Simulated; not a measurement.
For hexagonal-diamond Ge (model structure), PBE-D3(BJ) (PAW) gives:

```
Quantity              Result
-------------------  -------
lattice parameter a  4.014 Å
lattice parameter c  6.627 Å
```

Q: What does r²SCAN (plane waves, PAW) give for the same quantities?

A: 
- lattice constant a: 3.995 Å (shrinks by 0.5 %)
- lattice parameter c: 6.602 Å (drops by 0.4 %)

Changes are worked out from the printed values.

Unless a cell is named, each level is at its own relaxed cell (PBE-D3(BJ) 23.11, r²SCAN 22.82 Å³/atom).

The program's density-functional and Hartree–Fock values are scalar-relativistic unless marked +SOC, with PAW data made under PBE.

A model structure was made by putting elements into a prototype or built by hand; it is no filed structure, need not be a known phase, and can be a saddle point held by its symmetry.
